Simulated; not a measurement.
Born–Oppenheimer molecular dynamics of FH + HCN (or HNC) (5 atoms, charge 0, multiplicity 1). It starts from a relaxed structure.

These are results of an electronic-structure code, RKS r2SCANh-D4/6-31G*, not measurements.

- ensemble: NVE (velocity Verlet)
- time step: 1 fs
- steps asked: 100
- starting velocities drawn for: 200 K
- seed: 842535

First frame:

```xyz
5
Properties=species:S:1:pos:R:3
F 0.088 -0.107 -2.549
H 0.061 -0.064 -1.614
C -0.051 0.058 1.415
N -0.004 0.015 0.264
H -0.095 0.099 2.484
```

Question: What does the run give?

Answer: The run went to its last step.

| Quantity | Value |
| --- | --- |
| steps done | 100 |
| time covered | 100 fs |
| mean temperature over the second half | 98 K |
| spread of the potential energy over the second half | 1.7 meV per atom |
| mean potential energy of the second half above the start | 8.1 meV per atom |

The conserved energy stayed within 0.48 meV per atom of its start (net change 0.24 meV per atom), so the integration is sound. The temperature averaged 0.49 of the 200 K drawn at the start: a run that starts near a minimum puts about half its kinetic energy into the potential. A run of 0.1 ps of so small a system gives no equilibrium averages.

Question: What happens to the structure?

Answer: The same pairs are bonded in the first frame and the last. Pairs count as bonded within 1.25 times the sum of covalent radii (0.12 Å more for H–H). This is one draw of velocities; another would differ in detail.

Question: How do temperature and energy run in time?

Answer: 
```
time (fs)  T (K)  potential energy less start (eV)  conserved less start (meV/atom)
      0.0    200                             0.000                             0.00
      3.0    141                             0.025                             0.38
      6.0    146                             0.022                             0.30
      9.0    152                             0.019                             0.10
     12.0    117                             0.034                             0.34
     15.0    146                             0.022                             0.25
     18.0    141                             0.024                             0.25
     21.0    158                             0.017                             0.22
     24.0    164                             0.015                             0.15
     27.0    125                             0.031                             0.36
     30.0    132                             0.027                             0.21
     33.0    126                             0.029                             0.12
     36.0    121                             0.033                             0.38
     39.0    139                             0.025                             0.27
     42.0    167                             0.013                             0.06
     45.0    146                             0.023                             0.34
     48.0    116                             0.034                             0.35
     51.0    131                             0.027                             0.13
     54.0     93                             0.043                             0.33
     57.0    103                             0.039                             0.28
     60.0    117                             0.033                             0.25
     63.0    109                             0.036                             0.26
     66.0    140                             0.024                             0.11
     69.0     93                             0.043                             0.40
     72.0     94                             0.042                             0.24
     75.0    108                             0.036                             0.04
     78.0     61                             0.056                             0.44
     81.0    107                             0.037                             0.23
     84.0    120                             0.031                             0.08
     87.0     98                             0.041                             0.34
     90.0     97                             0.041                             0.27
     93.0     74                             0.050                             0.21
     96.0     68                             0.052                             0.24
     99.0     57                             0.057                             0.25
```

Time of the run: 110 s on 1 thread of Arm Neoverse V2, on a shared host, peak memory 0.1 GiB.
